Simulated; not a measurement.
## Energy profile

The step: CH₃NO ([NH2][CH][O]) + NH₃ → CH₃NO ([NH][CH][OH]) + NH₃; bonds formed: H1–N7, O5–H6; bonds broken: H1–N2, H6–N7 (atoms numbered as in the saddle structure below).

| atom | x (Å) | y (Å) | z (Å) |
| --- | --- | --- | --- |
| H1 | -0.5923 | 0.7415 | 0.1080 |
| N2 | 0.5033 | 0.3283 | 1.0902 |
| C3 | 1.0594 | -0.7242 | 0.5491 |
| H4 | 1.8943 | -1.2216 | 1.0725 |
| O5 | 0.7070 | -1.2313 | -0.5563 |
| H6 | -0.3821 | -0.3858 | -0.9961 |
| N7 | -1.0835 | 0.4883 | -0.8728 |
| H8 | 0.9216 | 0.5824 | 1.9732 |
| H9 | -0.9723 | 1.2019 | -1.5816 |
| H10 | -2.0554 | 0.2206 | -0.7861 |

Electronic energies by CCSD(T) at an estimated basis limit (MP2 extrapolated from triple and quadruple zeta, plus CCSD(T) − MP2 in triple zeta), on PBE0-D4/def2-TZVP structures; CH₆N₂O, closed shell; no counterpoise correction. Basis: def2-TZVPP and def2-QZVPP; cores frozen in the correlated methods. Extrapolation: Hartree–Fock as exp(−7.88 √X), correlation as X^−2.97.

Question: Give the profile in kJ/mol, counted from the separated reactants. (Judge from chemistry; the value comes from the calculation.)

Answer: The calculation gives:
| point | kJ/mol |
| --- | --- |
| separated: CH₃NO (linked as [NH2][CH][O]; H1, N2, C3, H4, O5, H8; singlet) + NH₃ (H6, N7, H9, H10; singlet) | 0.0 |
| start structure | -35.4 |
| saddle | 53.9 |
| end structure | -1.0 |
| separated: NH₃ (H1, N7, H9, H10; singlet) + CH₃NO (linked as [NH][CH][OH]; N2, C3, H4, O5, H6, H8; singlet) | 43.6 |

The T1 diagnostic stays at or below 0.016.

For scale, one of the runs: CCSD(T)/def2-TZVPP, 208 basis functions (an equivalent command: `dft run in.yaml --threads 4`). Time: 44 s of wall clock on 4 CPU threads; the host was shared. Peak host memory: 3 GiB.
